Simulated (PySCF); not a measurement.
## Highest orbital energy against ionisation energy along the noble gases

Calculated with PySCF 2.14, no spin-orbit coupling. Each cell gives −ε(HOMO) / ΔSCF in eV; NIST values include spin-orbit coupling, (s) semi-empirical, (t) theoretical.

```json
{"species": "He (aug-cc-pVTZ with one added diffuse shell each of s, p, d type, non-relativistic)", "UHF": "24.976 / 23.463", "LDA": "15.518 / 24.308", "PBE": "15.758 / 24.472", "PBE0": "18.217 / 24.456", "r2SCAN": "16.534 / 24.629", "NIST (lowest levels)": "24.587"}
{"species": "Ne (aug-cc-pVTZ with one added diffuse shell each of s, p, d, f type, non-relativistic)", "UHF": "23.161 / 19.688", "LDA": "13.574 / 22.208", "PBE": "13.359 / 21.676", "PBE0": "16.012 / 21.469", "r2SCAN": "14.004 / 21.507", "NIST (lowest levels)": "21.565"}
{"species": "Ar (aug-cc-pV(T+d)Z with one added diffuse shell each of s, p, d, f type, non-relativistic)", "UHF": "16.090 / 14.560", "LDA": "10.416 / 15.996", "PBE": "10.294 / 15.712", "PBE0": "11.988 / 15.722", "r2SCAN": "10.741 / 15.771", "NIST (lowest levels)": "15.760"}
{"species": "Kr (aug-cc-pVTZ-PP with one added diffuse shell each of s, d, f type with ECP10MDF, ECP)", "UHF": "14.244 / 13.053", "LDA": "9.371 / 14.295", "PBE": "9.231 / 13.999", "PBE0": "10.725 / 14.051", "r2SCAN": "9.648 / 14.133", "NIST (lowest levels)": "14.000"}
{"species": "Xe (aug-cc-pVTZ-PP with one added diffuse shell each of d, f type with ECP28MDF, ECP)", "UHF": "12.418 / 11.465", "LDA": "8.363 / 12.610", "PBE": "8.223 / 12.328", "PBE0": "9.513 / 12.393", "r2SCAN": "8.580 / 12.428", "NIST (lowest levels)": "12.130"}
{"species": "Rn (aug-cc-pVTZ-PP with one added diffuse shell each of d, f type with ECP60MDF, ECP)", "UHF": "11.632 / 10.768", "LDA": "7.903 / 11.923", "PBE": "7.737 / 11.621", "PBE0": "8.942 / 11.678", "r2SCAN": "8.070 / 11.679", "NIST (lowest levels)": "10.748"}
```

Question: How far is −ε(HOMO) from ΔSCF on average for each method, and why?

Answer: UHF 1.59 eV; LDA -6.03 eV; PBE -5.87 eV; PBE0 -4.06 eV; r2SCAN -5.43 eV. Hartree-Fock orbital energies lack relaxation and so exceed the ΔSCF value; semilocal functionals have convex E(N) from self-interaction, so their HOMO lies far too high; exact exchange moves hybrids part of the way back.
